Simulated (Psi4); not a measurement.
# B3LYP/6-311+G(d,p) (sweep point 3) run of CHP (methylidynephosphane)

Aim: the vertical electron affinity of CHP (methylidynephosphane) at B3LYP/6-311+G** (sweep point 3), from 2 runs. 

The results are computed with Psi4 1.11.

4 further runs of the same task are left out: 4 set aside as unsound or not needed.

## Step 1: The system as given

CHP has 3 atoms, charge 0, and is taken as a singlet. SMILES: `C#P`. The coordinates come from a GFN2-xTB relaxation.

Bond lengths: C1–P2 1.547 Å, C1–H3 1.056 Å. Angles: P2–C1–H3 179.7°.

## Step 2: A single-point energy at B3LYP/6-311+G(d,p) (sweep point 3)

File input.inp:

```
memory 1.6 GB

molecule {
  0 1
  C     -0.137100     0.059840    -0.066440
  P      1.149220    -0.512680     0.574210
  H     -1.012120     0.452840    -0.507770
  symmetry c1
}

set {
  puream true
  scf_type pk
  dft_radial_points 35
  dft_spherical_points 110
}

energy_value, wavefunction = energy('b3lyp/6-311+G**', return_wfn=True)
```

Launch:

```console
psi4 input.inp input.out -n 1
```

input.out:

```text
[...]
  Running in c1 symmetry.
[...]
  Nuclear repulsion =   36.845191637469398
[...]
  Multiplicity = 1
[...]
  Nalpha       = 11
  Nbeta        = 11
[...]
    Number of basis functions: 58
[...]
   @RKS iter   1:  -379.63717104033537   -9.97855e-02   1.54550e-02 DIIS/ADIIS
[...]
   @RKS iter   9:  -380.03360954535822   -5.61946e-08   2.96883e-07 DIIS
[...]
    Orbital Energies [Eh]
    ---------------------
    Doubly Occupied:
       1A    -77.057081     2A    -10.210896     3A     -6.556437
       4A     -4.716906     5A     -4.716906     6A     -4.714460
       7A     -0.723765     8A     -0.553878     9A     -0.368620
      10A     -0.290899    11A     -0.290899
[...]
  @RKS Final Energy:  -380.03360954535822
   => Energetics <=
    Nuclear Repulsion Energy =             36.8451916374693980
    One-Electron Energy =                -596.6854997520016468
    Two-Electron Energy =                 203.1702241850534278
    DFT Exchange-Correlation Energy =     -23.3635256158793894
    Empirical Dispersion Energy =           0.0000000000000000
    VV10 Nonlocal Energy =                  0.0000000000000000
    Total Energy =                       -380.0336095453582175
[...]
 Multipole Moments:
 ------------------------------------------------------------------------------------
     Multipole            Electronic (a.u.)      Nuclear  (a.u.)        Total (a.u.)
 ------------------------------------------------------------------------------------
 L = 1.  Multiply by 2.5417464519 to convert [e a0] to [Debye]
 Dipole X            :         -1.2609142            1.3378075            0.0768933
 Dipole Y            :         -1.9186584            2.0305251            0.1118668
 Dipole Z            :         -0.0000000           -0.0000000           -0.0000000
 Magnitude           :                                                    0.1357452
[...]
```

It took 1.9 s on 1 thread of Intel Xeon 6975P-C (Granite Rapids), shared host; peak memory 0.23 GiB.

## Step 3: The doublet anion

File chp.in:

```
memory 1.6 GB

molecule molecule1 {
  -1 2
  C     -0.137100     0.059840    -0.066440
  P      1.149220    -0.512680     0.574210
  H     -1.012120     0.452840    -0.507770
  symmetry c1
}

set {
  reference            uks
  puream               true
  scf_type             pk
  dft_radial_points    35
  dft_spherical_points 110
  maxiter              150
}

energy("b3lyp/6-311+G**")
print_variables()
```

Launch:

```console
psi4 -i chp.in -o chp.out -n 1
```

chp.out:

```text
[...]
  Running in c1 symmetry.
[...]
  Nuclear repulsion =   36.845191637469398
[...]
  Multiplicity = 2
[...]
  Nalpha       = 12
  Nbeta        = 11
[...]
    Number of basis functions: 58
[...]
   @UKS iter   1:  -379.45800654744210    7.93790e-02   1.76969e-02 ADIIS/DIIS
[...]
   @UKS iter  12:  -380.01546349219268   -1.34520e-08   2.86756e-07 DIIS
[...]
   @S^2 Observed:                7.533845783E-01
[...]
    Orbital Energies [Eh]
    ---------------------
    Alpha Occupied:
       1A    -76.812962     2A     -9.960238     3A     -6.312034
       4A     -4.473539     5A     -4.471802     6A     -4.470898
       7A     -0.493962     8A     -0.328217     9A     -0.140752
      10A     -0.076529    11A     -0.067260    12A      0.091527
    Alpha Virtual:
      13A      0.136604    14A      0.142213    15A      0.159356
      16A      0.172538    17A      0.178404    18A      0.200850
      19A      0.241634    20A      0.251052    21A      0.293213
      22A      0.314849    23A      0.365052    24A      0.476423
      25A      0.476616    26A      0.551571    27A      0.691051
[...]
  @UKS Final Energy:  -380.01546349219268
   => Energetics <=
    Nuclear Repulsion Energy =             36.8451916374693980
    One-Electron Energy =                -601.8869172479871850
    Two-Electron Energy =                 208.5627539129002912
    DFT Exchange-Correlation Energy =     -23.5364917945751557
    Empirical Dispersion Energy =           0.0000000000000000
    VV10 Nonlocal Energy =                  0.0000000000000000
    Total Energy =                       -380.0154634921926800
[...]
 Multipole Moments:
 ------------------------------------------------------------------------------------
     Multipole            Electronic (a.u.)      Nuclear  (a.u.)        Total (a.u.)
 ------------------------------------------------------------------------------------
 L = 1.  Multiply by 2.5417464519 to convert [e a0] to [Debye]
 Dipole X            :         -1.0727801            1.3378075            0.2650274
 Dipole Y            :         -1.6165230            2.0305251            0.4140021
 Dipole Z            :          0.0000000           -0.0000000            0.0000000
 Magnitude           :                                                    0.4915661
[...]
```

Run time: 2.1 s. Hardware: 1 thread of Intel Xeon 6975P-C (Granite Rapids), shared host; peak memory 0.23 GiB.

## Step 4: Summary of results

At B3LYP/6-311+G** (sweep point 3):

| quantity | value |
| --- | --- |
| singlet CHP: total energy | -380.03361 Eh |
| singlet CHP: dipole moment | 0.35 D |
| singlet CHP: HOMO energy | -7.92 eV |
| singlet CHP: LUMO energy | -1.70 eV |
| singlet CHP: HOMO–LUMO gap | 6.21 eV |
| doublet anion: total energy | -380.01546 Eh |
| doublet anion: HOMO energy (highest over α and β) | 2.49 eV |
| doublet anion: LUMO energy (lowest over α and β) | 3.72 eV |
| doublet anion: ⟨S²⟩ | 0.753 |
| vertical electron affinity (to the doublet anion) | -0.494 eV |

What this shows: The anion lies 0.49 eV (11.4 kcal/mol) above the neutral: the electron isn't bound at this level, and such a value depends on the basis. The HOMO (doublet anion) lies at positive energy, 2.49 eV; only total energies tell whether the electron is bound.
